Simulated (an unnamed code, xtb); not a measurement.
C4H9Cl: which of these isomers lies lowest?

2 of its isomers, all singlets with charge 0: A = 1-chlorobutane `CCCCCl`; B = 2-chlorobutane `CCC(C)Cl`.

Shapes, held fixed at every level: PBE0-D4/def2-TZVP. Flexible molecules stand in one conformer, not always the lowest. Programs: unnamed code, xtb 6.7.1.

Electronic energies in kJ/mol, without zero-point or thermal terms.

```csv
level,kind,B − A
GFN0-xTB,semi-empirical,-4.6
PBE-D4/def2-TZVPP,GGA,-11.7
r2SCAN-D4/def2-TZVPP,meta-GGA,-13.2
B3LYP-D4/def2-TZVPP,global hybrid,-11.5
BHLYP-D4/def2-TZVPP,global hybrid,-11.1
MP2/def2-TZVPP,perturbation theory,-14.2
CCSD(T)/def2-SVP,coupled cluster or CI,-13.9
CCSD(T)/CBS estimate,coupled cluster or CI,-12.9
```

The highest level, CCSD(T)/CBS estimate, puts B lowest of these. All levels agree on that. The B − A difference spans -14.2 to -4.6 kJ/mol over the levels. The CBS estimate extrapolates MP2 from def2-TZVPP and def2-QZVPP and adds CCSD(T) − MP2 in the triple-zeta set, cores frozen.

Hardware: 23 of the runs behind this, on 1 to 4 threads of various AMD EPYC, Arm Neoverse and Intel Xeon processors. The unnamed code was a development build.
